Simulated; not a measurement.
A made-up structure of C₂H₂NS (charge -1), closed shell:

```xyz
6
angstrom
N -0.0458 0.2433 -0.0087
C -0.1846 1.2060 -0.8298
C 0.6084 -0.3317 1.0471
S -0.9269 -1.3213 0.3846
H -1.0331 1.0401 -1.4431
H 1.5462 -0.8434 0.8240
```

It is relaxed with PBE-D4/def2-SVPD and then PBE0-D4/def2-TZVPD. Atoms count as bonded within 1.22 times the sum of their covalent radii (H–H: 0.88 Å). The end point is not checked to be a true minimum.

(1) Does its bonding change? (Judge from chemistry; the calculation decides.)

Results:

(1) Computed: Yes. Formed: none; broken: N1–S4.

Where it ends: The first stage lowers the energy by 2.82 eV in 17 steps. It ends as C₂H₂NS ([CH][N][CH][S]), total charge -1:
```
atom    x (Å)    y (Å)    z (Å)
  N1  -0.0407   0.3790  -0.1360
  C2  -0.4118   1.4570  -0.6329
  C3   0.2900  -0.6375   0.5583
  S4  -0.7491  -1.8386   1.2073
  H5  -0.4917   1.3657  -1.7426
  H6   1.3674  -0.7325   0.7199
```

Labels in which every atom is bracketed show which atoms are joined, not bond orders.

For scale, one of the runs: PBE0-D4/def2-TZVPD relaxation, 175 basis functions, launched by `dft run in.yaml --threads 2 --pin off --events-out ev --progress --plain --max-ram 4352MiB`. The run took about 50 s on 2 CPU threads of an Arm Neoverse V1 (shared host).
